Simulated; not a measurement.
## HSiN⁺, doublet in 6-31G: errors against full CI

Geometry: that of the HSiN, singlet, kept fixed.

```xyz
3

Si    0.0000    0.0000    0.0233
N     0.0000    0.0000   -1.5337
H     0.0000    0.0000    1.5104
```

Basis 6-31G. Only valence electrons are correlated (noble-gas cores frozen), which leaves 9 electrons in 18 orbitals. R marks a restricted (for open shells ROHF) determinant, U an unrestricted one.

Full CI is exact within this basis and frozen core; it isn't the basis-set limit. The frozen core follows each run's orbitals, which can shift R against U totals by a few meV.

Unrestricted rows (U) aren't spin-pure: their determinants' ⟨S²⟩ exceeds S(S+1) by up to 0.45, so they mix in states of higher spin. For open shells CISD is restricted-active-space CI with the open shells as a complete middle space.

```
UHF ⟨S²⟩                          : 1.205
T1 diagnostic (RCCSD)             : 0.0347
largest doubles amplitude (RCCSD) : 0.142
T1 diagnostic (UCCSD)             : 0.0942
```

**Question.** From what is known of these methods and the diagnostics, rank them by the size of their error in total energy against full CI in 6-31G, smallest first (an estimate: the text doesn't fix the numbers).
A. UCCSD(T)
B. UCCSD
C. UMP2
D. CISD
E. UCCSDT(Q)

**Answer.** E (10 meV), A (81 meV), B (228 meV), D (553 meV), C (1407 meV).

All errors are against full CI in 6-31G. Below it: UCCSDT(Q). Within each family the higher level lies nearer, as is usual though not guaranteed.

The full-CI state has the irrep B2 of C2v, in the program's axes (one component, if the state is degenerate).

Natural occupations of full CI about the gap: 1.979 1.958 1.929 1.889 0.974 0.108 0.075 0.042 0.016 0.010; effectively unpaired electrons, Σ n²(2−n)², 1.14.

Run times: 67 timed runs behind this (inputs of 3 atoms) took 0.3 to 85 s of wall time each (median 2.4 s), on one thread of Arm Neoverse V2. For example: CCSD(T)/6-31G (6 runs), 0.33 to 3.1 s each; CCSDT(Q)/6-31G (6 runs), 0.7 to 9.5 s each; CCSDTQ/6-31G (6 runs), 6.5 to 68 s each. Launch command: `dft run in.yaml --threads 1 --pin off --events-out ev --progress --plain --max-ram 2393MiB`. Each time covers all that its run computed. The hosts were shared with other jobs. The program was a development build.
